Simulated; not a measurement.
Born–Oppenheimer molecular dynamics of ClH4NSi (7 atoms, charge 0, multiplicity 1). It starts from a relaxed structure.

These are results of RKS B3LYP/def2-SVP, not measurements.

```
ensemble                      : NVE (velocity Verlet)
time step                     : 0.5 fs
steps asked                   : 250
starting velocities drawn for : 700 K
seed                          : 602571
```

Frames 0.5 fs apart, positions in Å.

Velocities at 85 fs (Å/ps):

```
Si -1.03 -2.13 -1.62
H -23.24 -4.36 3.32
Cl 1.71 1.43 -0.28
H 35.87 10.62 16.08
N -2.67 -1.19 1.78
H 1.08 10.04 17.98
H -7.90 9.38 -7.38
```

```xyz
7
Properties=species:S:1:pos:R:3 time_fs=85 energy_less_start_eV=0.276 T=277
Si -0.024 -0.062 -0.040
H 0.092 0.101 1.537
Cl 1.999 -0.084 -0.517
H -0.659 0.983 -0.758
N -1.012 -1.372 -0.537
H -0.923 -2.259 -0.011
H -1.257 -1.519 -1.493
7
Properties=species:S:1:pos:R:3 time_fs=85.5 energy_less_start_eV=0.266 T=292
Si -0.025 -0.064 -0.041
H 0.080 0.099 1.537
Cl 1.999 -0.084 -0.517
H -0.642 0.990 -0.750
N -1.014 -1.373 -0.536
H -0.923 -2.254 -0.003
H -1.261 -1.515 -1.497
7
Properties=species:S:1:pos:R:3 time_fs=86 energy_less_start_eV=0.245 T=324
Si -0.025 -0.065 -0.041
H 0.067 0.095 1.533
Cl 2.000 -0.083 -0.517
H -0.625 1.001 -0.744
N -1.015 -1.373 -0.535
H -0.923 -2.247 0.004
H -1.266 -1.510 -1.503
7
Properties=species:S:1:pos:R:3 time_fs=86.5 energy_less_start_eV=0.216 T=369
Si -0.026 -0.066 -0.042
H 0.052 0.091 1.526
Cl 2.001 -0.082 -0.518
H -0.610 1.015 -0.740
N -1.016 -1.375 -0.533
H -0.923 -2.240 0.009
H -1.270 -1.506 -1.510
7
Properties=species:S:1:pos:R:3 time_fs=87 energy_less_start_eV=0.182 T=420
Si -0.026 -0.067 -0.042
H 0.036 0.087 1.516
Cl 2.002 -0.081 -0.518
H -0.595 1.033 -0.736
N -1.017 -1.375 -0.532
H -0.924 -2.232 0.013
H -1.275 -1.502 -1.516
7
Properties=species:S:1:pos:R:3 time_fs=87.5 energy_less_start_eV=0.148 T=472
Si -0.027 -0.068 -0.042
H 0.020 0.082 1.502
Cl 2.003 -0.081 -0.518
H -0.581 1.054 -0.734
N -1.018 -1.377 -0.530
H -0.926 -2.225 0.015
H -1.279 -1.499 -1.521
7
Properties=species:S:1:pos:R:3 time_fs=88 energy_less_start_eV=0.118 T=518
Si -0.027 -0.070 -0.042
H 0.003 0.076 1.486
Cl 2.004 -0.080 -0.518
H -0.568 1.077 -0.733
N -1.019 -1.378 -0.528
H -0.928 -2.219 0.017
H -1.283 -1.496 -1.524
7
Properties=species:S:1:pos:R:3 time_fs=88.5 energy_less_start_eV=0.095 T=554
Si -0.027 -0.071 -0.042
H -0.015 0.070 1.468
Cl 2.005 -0.080 -0.519
H -0.556 1.102 -0.733
N -1.020 -1.379 -0.526
H -0.931 -2.215 0.019
H -1.286 -1.493 -1.525
7
Properties=species:S:1:pos:R:3 time_fs=89 energy_less_start_eV=0.081 T=577
Si -0.028 -0.072 -0.042
H -0.034 0.063 1.449
Cl 2.006 -0.079 -0.519
H -0.544 1.128 -0.733
N -1.021 -1.380 -0.525
H -0.934 -2.212 0.020
H -1.289 -1.491 -1.523
7
Properties=species:S:1:pos:R:3 time_fs=89.5 energy_less_start_eV=0.076 T=583
Si -0.028 -0.073 -0.042
H -0.053 0.056 1.429
Cl 2.007 -0.078 -0.519
H -0.533 1.154 -0.733
N -1.022 -1.381 -0.524
H -0.937 -2.212 0.021
H -1.291 -1.489 -1.518
7
Properties=species:S:1:pos:R:3 time_fs=90 energy_less_start_eV=0.083 T=573
Si -0.028 -0.074 -0.041
H -0.072 0.049 1.410
Cl 2.008 -0.078 -0.519
H -0.521 1.180 -0.733
N -1.023 -1.381 -0.522
H -0.941 -2.214 0.023
H -1.292 -1.488 -1.512
7
Properties=species:S:1:pos:R:3 time_fs=90.5 energy_less_start_eV=0.101 T=545
Si -0.029 -0.075 -0.041
H -0.091 0.042 1.392
Cl 2.009 -0.077 -0.520
H -0.509 1.205 -0.732
N -1.024 -1.382 -0.521
H -0.945 -2.219 0.024
H -1.293 -1.487 -1.503
```

Of the whole run (125 fs, mean temperature of the second half 342 K): The conserved energy stayed within 0.38 meV per atom of its start (net change 0.17 meV per atom), so the integration is sound. Over the second half the temperature averaged 0.49 of the 700 K drawn at the start: a run that starts near a minimum puts about half its kinetic energy into the potential. A run of 0.12 ps of so small a system gives no equilibrium averages.

Time of the run: 8.1 min on 1 thread of Arm Neoverse V1, on a shared host, peak memory 0.12 GiB.
